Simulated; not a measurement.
One change: `CC(C)CCO` becomes `C=CCC(C)C`.

PBE0-D4/def2-TZVP geometries, multiplicity 1. Each molecule was computed in one conformer, which needn't be the lowest.

```tsv
property	`CC(C)CCO`
LUMO energy (B3LYP/def2-TZVPP) / eV	0.57
HOMO–LUMO gap (PBE0/def2-TZVPP) / eV	8.68
size of the dipole moment (PBE/def2-TZVPP) / D	1.40
LUMO energy (PBE/def2-TZVPP) / eV	0.08
HOMO–LUMO gap (PBE/def2-TZVPP) / eV	6.21
LUMO energy (ωB97M-V/def2-TZVPP) / eV	2.35
```

(1) Give the same properties after the change, and the shifts. (Estimate.)

Results:

(1) Computed: 
```tsv
property	`C=CCC(C)C`	shift
LUMO energy (B3LYP/def2-TZVPP) / eV	0.07	-0.50
HOMO–LUMO gap (PBE0/def2-TZVPP) / eV	7.65	-1.03
size of the dipole moment (PBE/def2-TZVPP) / D	0.46	-0.94
LUMO energy (PBE/def2-TZVPP) / eV	-0.71	-0.79
HOMO–LUMO gap (PBE/def2-TZVPP) / eV	5.51	-0.70
LUMO energy (ωB97M-V/def2-TZVPP) / eV	2.28	-0.07
```

With PBE0 the HOMO rises by 0.43 eV and the LUMO falls by 0.61 eV, so the gap narrows by about 1.04 eV. PBE moves the HOMO by -0.09 eV and ωB97M-V by 0.58 eV. Dipoles are sizes alone; their direction can turn.

B3LYP here is the variant with VWN-RPA as its local correlation; programs differ in this.

Positive LUMOs are unbound, so they and the gaps depend on the basis.

Wall times of runs on species here (18 atoms): PBE0-D4/def2-TZVPP single point (2 runs), 2.9 to 3.7 s each; B97M-V/def2-TZVPP single point, 4.5 s; wB97M-V/def2-TZVPP single point (2 runs), 8 to 8.5 s each; PBE0-D4/def2-TZVP relaxation (2 runs), 10 to 11 s each. They ran on one NVIDIA H100 GPU, with 2 threads of AMD EPYC 7R13. The hosts and some GPUs were shared with other jobs. The program was a development build.
